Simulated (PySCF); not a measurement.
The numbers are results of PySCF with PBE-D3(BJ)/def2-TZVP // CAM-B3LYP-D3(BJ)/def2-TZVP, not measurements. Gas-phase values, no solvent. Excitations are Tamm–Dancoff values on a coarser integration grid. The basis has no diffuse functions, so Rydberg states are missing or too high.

Reference species (SMILES): `CC1CC1` (neutral, multiplicity 1).

* **HOMO–LUMO gap**: 7.39 eV
* **S1–T1 gap (TDA)**: 0.19 eV
* **dipole moment**: 0.14 D
* **S1 excitation (TDA)**: 7.46 eV

After one change: the HOMO–LUMO gap drops by 1.88 eV; the S1–T1 gap (TDA) goes up by 1.80 eV; the dipole moment rises by 0.44 D; the S1 excitation (TDA) decreases by 0.96 eV.

**Question.** Name the change that produced these shifts. The new species is one of these.
A. `C=C(C)C`
B. `C/C=C/C`
C. `C1CCC1`

**Answer.** A, `C=C(C)C`
